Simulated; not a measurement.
Pair of molecules: HF (SMILES F) (first 2 atoms) with HF (SMILES F); geometry from B3LYP-D3(BJ)/def2-TZVP.
(charge 0, multiplicity 1):
```xyz
4

F     -0.08442     0.71660    -0.14916
H     -0.04781     0.55089     0.76704
F      0.35562    -0.06591     2.41515
H      1.03050    -0.70268     2.41247
```

Interaction energies are E(AB) − E(A) − E(B) at the monomers' geometry in the complex; basis-set methods are counterpoise corrected.

Correlated levels freeze the cores. CBS: X⁻³ extrapolation of the correlation energy, Hartree–Fock from the larger set.

Run with an electronic-structure code. Values without a source in brackets are computed.

```json
[
 {"level": "HF/aug-cc-pVTZ", "interaction energy (kcal/mol)": "-3.78"},
 {"level": "HF/aug-cc-pVQZ", "interaction energy (kcal/mol)": "-3.86"},
 {"level": "wB97M-V/def2-TZVPPD", "interaction energy (kcal/mol)": "-4.69"},
 {"level": "B2PLYP/def2-TZVPPD", "interaction energy (kcal/mol)": "-4.49"},
 {"level": "MP2/aug-cc-pVDZ", "interaction energy (kcal/mol)": "?"},
 {"level": "MP2/aug-cc-pVQZ", "interaction energy (kcal/mol)": "-4.46"},
 {"level": "MP2/CBS(aug-cc-pVTZ, aug-cc-pVQZ)", "interaction energy (kcal/mol)": "-4.56"},
 {"level": "CCSD/aug-cc-pVQZ", "interaction energy (kcal/mol)": "-4.43"},
 {"level": "CCSD(T)/CBS(aug-cc-pVTZ, aug-cc-pVQZ)", "interaction energy (kcal/mol)": "-4.70"}
]
```

**Question.** Fill in the missing entries.

**Answer.** 
- MP2/aug-cc-pVDZ, interaction energy (kcal/mol): -3.97
